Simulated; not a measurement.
LuBrO in space group P4/nmm (No. 129; Lu on 2c, Br on 2c, O on 2b) under volume change, r²SCAN+D4 in a plane-wave PAW code, shape and atoms relaxed at each volume.

| V (Å³/atom) | E − E(relaxed) (meV/atom) | P (GPa) | gap on the k-mesh (eV) |
|---|---|---|---|
| 17.975 | ___ | ___ | ___ |
| 18.568 | ___ | ___ | ___ |
| 19.160 | 1.5 | 0.91 | 4.76 |
| 19.753 | 0.0 | 0.00 | 4.84 |
| 20.345 | 1.1 | -0.58 | 4.93 |
| 20.938 | 3.9 | -0.85 | 5.02 |
| 21.531 | 7.3 | -0.94 | 5.03 |

Q: What belongs in the gaps?

A: 
- 18.568, E − E(relaxed) (meV/atom): 7.0
- 18.568, P (GPa): 2.13
- 18.568, gap on the k-mesh (eV): 4.69
- 17.975, E − E(relaxed) (meV/atom): 17.7
- 17.975, P (GPa): 3.71
- 17.975, gap on the k-mesh (eV): 4.64

Q: What does a third-order Birch–Murnaghan fit give for V₀, B₀ and B′?

A: V₀ = 19.78 Å³/atom, B₀ = 22.3 GPa, B′ = 13.3.

Q: How does the gap respond to pressure near equilibrium?

A: A straight line through all seven volumes gives dE_g/d ln V ≈ 2.4 eV (the slope is somewhat steeper right around equilibrium and flattens at the ends), so roughly dE_g/dP = −(dE_g/d ln V)/B₀ ≈ -110 meV/GPa (for the gap sampled on this mesh).

A phase with this formula and space group has been measured at room temperature (as given in COD 2214421: Acta Crystallographica Section E 63, i156 (2007)). The r²SCAN+D4 relaxation kept the symmetry of its start; whether a distortion lowers the energy is not shown. Spin–orbit coupling is left out wherever it is not named.

Potentials: the later of the program's two PAW sets.
